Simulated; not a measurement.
# How the elastic constant C11 of CsCl-type TlCl moves with the method

No measured value is used here.

| level (code) | value (GPa) | cell (Å³/atom) |
|---|---|---|
| LDA | 55.1 | 25.21 |
| PBE | 40.0 | 29.66 |
| PBEsol | 47.7 | 26.78 |
| PBE0 | [?] | 29.13 |

Some entries are withheld; supply them.


- PBE0, value (GPa): 42.5

Density-functional levels without +SOC have no spin–orbit coupling. Each level is taken at its own relaxed cell. The program's density-functional and Hartree–Fock values are scalar-relativistic unless marked +SOC, with PAW data made under PBE.
